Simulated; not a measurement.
A made-up structure of C₂H₄OS, closed shell:

O1  (-0.703, 1.670, -0.742)
C2  (-0.663, 0.398, -0.306)
C3  (0.430, -0.291, 0.020)
S4  (0.325, -1.998, 0.410)
H5  (0.192, 2.023, -0.793)
H6  (-1.653, -0.040, -0.250)
H7  (1.416, 0.162, -0.051)
H8  (-1.542, 2.145, -0.633)
(Å)

It is relaxed with PBE-D4/def2-SVP and then PBE0-D4/def2-TZVP. Atoms count as bonded within 1.22 times the sum of their covalent radii (H–H: 0.88 Å). The end point is not checked to be a true minimum.

Q: Does its bonding change? (A judgement: the text doesn't fix the answer.)

A: The calculation gives: No: no bond forms or breaks.

Where it ends: The first stage lowers the energy by 1.10 eV in 11 steps. It ends as C₂H₄OS ([OH2][CH][CH][S]):
```xyz
8
angstrom
O -0.8155 1.6937 -0.7648
C -0.8236 0.1961 -0.4276
C 0.3117 -0.2982 0.1106
S 0.5846 -1.8818 0.5625
H -0.1149 1.8980 -1.4019
H -1.7787 -0.2018 -0.7138
H 1.1180 0.4394 0.2552
H -0.6814 2.2242 0.0345
```

Labels in which every atom is bracketed show which atoms are joined, not bond orders.

For scale, one of the runs: PBE0-D4/def2-TZVP relaxation, 154 basis functions, launched by `dft run in.yaml --threads 2 --pin off --events-out ev --progress --plain --max-ram 4352MiB`. Hardware: 2 CPU threads of an Arm Neoverse V2, shared host. Wall time about 52 s.
